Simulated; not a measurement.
System: zinc-blende CuCl. Method: r²SCAN (plane waves, PAW).

Run with plane-wave cutoff 600 eV, 12×12×12 k mesh, finite displacements, no spin polarisation, scalar-relativistic PAW data made under PBE.

Computed at the level's own relaxed cell.

```cif
data_Cl4Cu4
_chemical_formula_sum 'Cu4 Cl4'
_space_group_name_H-M_alt 'F-43m'
_space_group_IT_number 216
_space_group_name_Hall 'F -4 2 3'
_cell_length_a 5.35722
_cell_length_b 5.35722
_cell_length_c 5.35722
_cell_angle_alpha 90.000
_cell_angle_beta 90.000
_cell_angle_gamma 90.000
loop_
_atom_site_label
_atom_site_type_symbol
_atom_site_symmetry_multiplicity
_atom_site_Wyckoff_symbol
_atom_site_fract_x
_atom_site_fract_y
_atom_site_fract_z
_atom_site_occupancy
Cu1 Cu 4 a 0.00000 0.00000 0.00000 1
Cl1 Cl 4 c 0.25000 0.25000 0.25000 1
```
(The calculation used a cell of 2 atoms; values per cell refer to that cell.)

Harmonic phonon frequencies (cm⁻¹; i marks an imaginary mode; at Γ without the LO shift):

```csv
q point,frequencies
Γ,(withheld)
X,34 34 118 226 226 246
L,30 30 106 192 192 258
```

Task: What belongs in the gaps?

Result: 
- Γ, frequencies: 0 0 0 156 156 156

With the long-range field the LO mode at Γ lies at 194 cm⁻¹.

No imaginary mode appears at these points.

The program is a code for electronic structure.
